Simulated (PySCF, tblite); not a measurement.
## A complex of aluminium trichloride and bromide

A gas-phase complex of aluminium trichloride and bromide; charge -1, singlet. The structure comes from a short search (6 tight-binding starts) and was relaxed by PBE0-D3(BJ)/def2-SVPD; another way of binding may lie lower. Frequencies by PBE0-D3(BJ)/def2-SVPD show no clear imaginary mode.

| part | name | SMILES | atoms | charge | multiplicity |
| --- | --- | --- | --- | --- | --- |
| 1 | aluminium trichloride | [Cl][Al]([Cl])[Cl] | 1–4 | 0 | 1 |
| 2 | bromide | [Br-] | 5 | -1 | 1 |

```
atom  part   x (Å)   y (Å)   z (Å)
 Cl1     1  -0.086  -2.110   0.348
 Al2     1  -0.521  -0.052  -0.180
 Cl3     1   1.170   0.797  -1.242
 Cl4     1  -0.899   1.098   1.621
 Br5     2  -2.406   0.010  -1.544
```

Contacts between parts, classed by geometry: Al2···Br5 2.329 Å (bond).

The parts are joined by the bond Al2–Br5, so these are energies of forming such bonds; deforming the relaxed parts to their shape in the adduct costs 22.7 kcal/mol, which the interaction energies leave out.

Interaction energies are complex less parts, with the parts frozen as they stand in it; counterpoise-corrected, in kcal/mol (PySCF).

(1) Give the interaction energy at each level run.

(2) What holds them together? Decompose the wB97M-D3(BJ)/def2-TZVPD energy: frozen parts, their antisymmetrised product, then relaxation.

The parts were also relaxed and run alone, at the levels used for the complex: shieldings by PBE0/aug-pcSseg-2; core levels by delta-SCF with SCAN, aug-pcX-2 on the ionised atom and aug-pcseg-1 elsewhere, spin-free X2C (2p3/2 is the spin-free 2p value less a third of a first-order spin-orbit splitting).

Values alone: shielding of Al2 (ppm): 411.1; shielding of Br5 (ppm): 3127.3; Cl1 2p3/2 core level (eV): 206.49; Al2 2p3/2 core level (eV): 82.95.

(3) What does binding change?

(4) What are the binding energy from relaxed parts (wB97M-D3(BJ)/def2-TZVPD), and ΔH and ΔG of association at 298.15 K and 1 atm?

## Answers

(1) 
| level | interaction | superposition error removed |
| --- | --- | --- |
| wB97M-D3(BJ)/def2-TZVPD | -87.20 | -0.29 |
| PBE0-D3(BJ)/def2-TZVPD | -89.27 | -0.33 |

(2) electrostatic -94.4, Pauli repulsion +78.8, orbital relaxation -70.1, dispersion correction -1.8 kcal/mol, which sum to the value before the counterpoise correction; the Pauli term holds the exchange-correlation of the frozen density too. Of the attraction, 57 % is electrostatic, 42 % is orbital relaxation, 1 % is dispersion correction.

(3) 
| property | alone | in the complex | change |
| --- | --- | --- | --- |
| shielding of Al2 (ppm) | 411.1 | 447.9 | +36.8 |
| shielding of Br5 (ppm) | 3127.3 | 2666.4 | -460.9 |
| Cl1 2p3/2 core level (eV) | 206.49 | 201.26 | -5.23 |
| Al2 2p3/2 core level (eV) | 82.95 | 77.39 | -5.56 |

(4) -64.45 kcal/mol, -64.05 with zero-point energy; ΔH -64.3 and ΔG -56.5 kcal/mol, from harmonic vibrations by PBE0-D3(BJ)/def2-SVPD with low modes damped.

Shieldings and excitations lack spin-orbit coupling, which matters at and next to atoms heavier than Zn.

The 5 runs behind this took 4.6 min in all, one thread each of AMD EPYC 9R45 96-Core on a shared host, launched as `OMP_NUM_THREADS=1 python cluster_run.py task.json out`.
